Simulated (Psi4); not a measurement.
**C3H4F2 (SMILES C/C(F)=C/F) at B2PLYP/def2-SVP (density fitting for correlation)**

What is the vertical singlet–triplet gap of C3H4F2 at B2PLYP/def2-SVP (density fitting for correlation)? 

The results are computed with Psi4 1.11.

3 further runs of the same task are left out: 3 set aside as unsound or not needed.

### 1 Starting point

C3H4F2 has 9 atoms, charge 0, and is taken as a singlet. SMILES: `C/C(F)=C/F`. The coordinates come from a PBE0-D4/def2-TZVP relaxation.

Bond lengths: C1–C2 1.478 Å, C2–F3 1.339 Å, C2–C4 1.324 Å, C4–F5 1.333 Å, C1–H6 1.093 Å, C1–H7 1.093 Å, C1–H8 1.090 Å, C4–H9 1.081 Å. Some angles: C1–C2–F3 114.4°, C1–C2–C4 126.0°, F3–C2–C4 119.7°, C2–C4–F5 122.3°, C2–C1–H6 110.5°, C2–C1–H7 110.5°, C2–C1–H8 110.6°, C2–C4–H9 123.1°, F5–C4–H9 114.6°, H6–C1–H7 107.8°.

### 2 A single-point energy at B2PLYP/def2-SVP (density fitting for correlation)

calc.py

```python
import psi4

psi4.set_memory('1600 MB')
psi4.set_num_threads(1)
psi4.set_output_file('output.dat', False)

geom = psi4.geometry("""
0 1
C      0.766000    -0.538500     0.678800
C      0.118800     0.302000    -0.350000
F      0.973700     0.962100    -1.142100
C     -1.184900     0.440400    -0.533100
F     -1.690600     1.221500    -1.488200
H      1.405700    -1.291600     0.210700
H      1.392600     0.072900     1.333800
H      0.016700    -1.045800     1.286400
H     -1.924000    -0.065400     0.072700
symmetry c1
""")

psi4.set_options({
    'basis': 'def2-SVP',
    'puream': True,
    'e_convergence': 1e-09,
    'd_convergence': 1e-08,
    'scf_type': 'pk',
    'dft_radial_points': 99,
    'dft_spherical_points': 590,
    'num_frozen_docc': 5,
})

e = psi4.energy('b2plyp')
print('E =', round(e, 9))
for k, v in sorted(psi4.core.scalar_variables().items()):
    print(f'{k:45s} {v:18.10f}')
```

On the command line:

```
$ python calc.py
```

output.dat:

```text
[...]
  Running in c1 symmetry.
[...]
  Nuclear repulsion =  173.563455307554477
[...]
  Multiplicity = 1
[...]
  Nalpha       = 20
  Nbeta        = 20
[...]
    Number of basis functions: 90
[...]
   @RKS iter   1:  -315.49100386744402   -4.02219e-01   5.13309e-03 ADIIS/DIIS
[...]
   @RKS iter  12:  -315.59892988611267   -8.52651e-13   2.73341e-09 DIIS
[...]
    Orbital Energies [Eh]
    ---------------------
    Doubly Occupied:
       1A    -25.366900     2A    -25.364113     3A    -10.716393
       4A    -10.707335     5A    -10.646523     6A     -1.378301
       7A     -1.362409     8A     -0.918475     9A     -0.815911
      10A     -0.692539    11A     -0.632517    12A     -0.616563
      13A     -0.578981    14A     -0.551762    15A     -0.543133
      16A     -0.491609    17A     -0.490342    18A     -0.478272
      19A     -0.449522    20A     -0.300365
[...]
  @RKS Final Energy:  -315.59892988611267
   => Energetics <=
    Nuclear Repulsion Energy =            173.5634553075544773
    One-Electron Energy =                -778.8129008575493799
    Two-Electron Energy =                 308.1621210189498470
    DFT Exchange-Correlation Energy =     -18.5116053550676050
    Empirical Dispersion Energy =           0.0000000000000000
    VV10 Nonlocal Energy =                  0.0000000000000000
    Total Energy =                       -315.5989298861126713
[...]
 Multipole Moments:
 ------------------------------------------------------------------------------------
     Multipole            Electronic (a.u.)      Nuclear  (a.u.)        Total (a.u.)
 ------------------------------------------------------------------------------------
 L = 1.  Multiply by 2.5417464519 to convert [e a0] to [Debye]
 Dipole X            :         -1.8963074            1.9013439            0.0050365
 Dipole Y            :          4.5074217           -5.2370589           -0.7296371
 Dipole Z            :         -5.4986654            6.3852342            0.8865689
 Magnitude           :                                                    1.1482161
[...]
```

The script printed:

```text
E = -315.84925137
B2PLYP DOUBLE-HYBRID CORRECTION ENERGY             -0.2503214843
B2PLYP TOTAL ENERGY                              -315.8492513704
CURRENT ENERGY                                   -315.8492513704
CURRENT REFERENCE ENERGY                         -315.5989298861
DD SOLVATION ENERGY                                 0.0000000000
DFT FUNCTIONAL TOTAL ENERGY                      -315.5989298861
DFT TOTAL ENERGY                                 -315.8492513704
DFT VV10 ENERGY                                     0.0000000000
DFT XC ENERGY                                     -18.5116053551
DOUBLE-HYBRID CORRECTION ENERGY                    -0.2503214843
GRID ELECTRONS ALPHA                               20.0000001074
GRID ELECTRONS BETA                                20.0000001074
GRID ELECTRONS TOTAL                               40.0000002147
NUCLEAR REPULSION ENERGY                          173.5634553076
ONE-ELECTRON ENERGY                              -778.8129008575
PCM POLARIZATION ENERGY                             0.0000000000
PE ENERGY                                           0.0000000000
SCF ITERATION ENERGY                             -315.5989298861
SCF ITERATIONS                                     12.0000000000
SCF TOTAL ENERGY                                 -315.5989298861
TWO-ELECTRON ENERGY                               308.1621210189
XC GRID RADIAL POINTS                              99.0000000000
XC GRID SPHERICAL POINTS                          590.0000000000
XC GRID TOTAL POINTS                           496710.0000000000
```

Wall time 14 s (1 thread of Intel Xeon 6975P-C (Granite Rapids), shared host); peak memory 0.88 GiB.

### 3 The triplet, same level

job.json

```json
{
 "schema_name": "qcschema_input",
 "schema_version": 1,
 "molecule": {
  "schema_name": "qcschema_molecule",
  "schema_version": 2,
  "symbols": ["C", "C", "F", "C", "F", "H", "H", "H", "H"],
  "geometry": [1.44753021, -1.01761752, 1.28274609, 0.22449946, 0.57069729, -0.66140414, 1.84002633, 1.8181055, -2.15825621, -2.23913649, 0.83223539, -1.007413, -3.19477099, 2.30830046, -2.81229042, 2.65638801, -2.44077026, 0.39816529, 2.6316326, 0.13776103, 2.52051671, 0.03155843, -1.97627558, 2.43094369, -3.63583306, -0.12358809, 0.13738309],
  "molecular_charge": 0,
  "molecular_multiplicity": 3,
  "fix_symmetry": "c1",
  "fix_com": true,
  "fix_orientation": true
 },
 "driver": "energy",
 "model": {
  "method": "b2plyp",
  "basis": "def2-SVP"
 },
 "keywords": {
  "reference": "uks",
  "puream": true,
  "e_convergence": 1e-09,
  "d_convergence": 1e-08,
  "scf_type": "pk",
  "dft_radial_points": 99,
  "dft_spherical_points": 590,
  "num_frozen_docc": 5,
  "maxiter": 100
 }
}
```

On the command line:

```
$ psi4 --qcschema job.json -n 1 --memory 1600MB
```

stdout:

```text
[...]
  Running in c1 symmetry.
[...]
  Nuclear repulsion =  173.563455338709957
[...]
  Multiplicity = 3
[...]
  Nalpha       = 21
  Nbeta        = 19
[...]
    Number of basis functions: 90
[...]
   @UKS iter   1:  -315.32483271335389   -2.36048e-01   5.04476e-03 ADIIS/DIIS
[...]
   @UKS iter  14:  -315.44206351442642   -3.58114e-12   7.30343e-09 DIIS
[...]
   @S^2 Observed:                2.011624593E+00
[...]
    Orbital Energies [Eh]
    ---------------------
    Alpha Occupied:
       1A    -25.379038     2A    -25.370992     3A    -10.700909
       4A    -10.692070     5A    -10.640593     6A     -1.388213
       7A     -1.370659     8A     -0.942249     9A     -0.824719
      10A     -0.702770    11A     -0.639054    12A     -0.622663
      13A     -0.614713    14A     -0.573044    15A     -0.553841
      16A     -0.495490    17A     -0.495351    18A     -0.478887
      19A     -0.453469    20A     -0.381341    21A     -0.146201
    Alpha Virtual:
      22A      0.104591    23A      0.131184    24A      0.165859
      25A      0.182743    26A      0.190749    27A      0.278558
[...]
  @UKS Final Energy:  -315.44206351442642
   => Energetics <=
    Nuclear Repulsion Energy =            173.5634553387099572
    One-Electron Energy =                -778.6431737013845122
    Two-Electron Energy =                 308.1763971104814459
    DFT Exchange-Correlation Energy =     -18.5387422622332458
    Empirical Dispersion Energy =           0.0000000000000000
    VV10 Nonlocal Energy =                  0.0000000000000000
    Total Energy =                       -315.4420635144264224
[...]
 Multipole Moments:
 ------------------------------------------------------------------------------------
     Multipole            Electronic (a.u.)      Nuclear  (a.u.)        Total (a.u.)
 ------------------------------------------------------------------------------------
 L = 1.  Multiply by 2.5417464519 to convert [e a0] to [Debye]
 Dipole X            :         13.8337584          -13.9115969           -0.0778385
 Dipole Y            :        -35.6799331           35.0466717           -0.6332614
 Dipole Z            :         42.3327859          -41.5643372            0.7684487
 Magnitude           :                                                    0.9987954
[...]
```

The result, in JSON:

```text
{
 "driver": "energy",
 "model": {
  "method": "b2plyp",
  "basis": "def2-SVP"
 },
 "success": true,
 "return_result": -315.6794801134118,
 "properties": {
  "calcinfo_nbasis": 90,
  "calcinfo_nmo": 90,
  "calcinfo_nalpha": 21,
  "calcinfo_nbeta": 19,
  "calcinfo_natom": 9,
  "nuclear_repulsion_energy": 173.56345533870996,
  "return_energy": -315.6794801134118,
  "scf_one_electron_energy": -778.6431737013845,
  "scf_two_electron_energy": 308.17639711048145,
  "scf_xc_energy": -18.538742262233246,
  "scf_dipole_moment": [-0.07783848535791549, -0.6332614350753545, 0.7684487457244487],
  "scf_total_energy": -315.4420635144264,
  "scf_iterations": 14
 }
}
```

It took 24 s on 1 thread of Intel Xeon 6975P-C (Granite Rapids), shared host; peak memory 0.89 GiB.

### 4 Summary of results

At B2PLYP/def2-SVP (density fitting for correlation), 5 core orbitals frozen:

| quantity | value |
| --- | --- |
| singlet: total energy | -315.84925 Eh |
| singlet: HOMO energy (SCF part's orbitals) | -8.17 eV |
| singlet: LUMO energy (SCF part's orbitals) | 2.32 eV |
| singlet: HOMO–LUMO gap (SCF part's orbitals) | 10.49 eV |
| triplet: total energy | -315.67948 Eh |
| triplet: HOMO energy (SCF part's orbitals) (highest over α and β) | -3.98 eV |
| triplet: LUMO energy (SCF part's orbitals) (lowest over α and β) | -1.90 eV |
| triplet: ⟨S²⟩ | 2.012 |
| vertical energy of the triplet above the singlet | 4.620 eV |

At this shape the triplet lies 4.62 eV (446 kJ/mol) above the singlet.
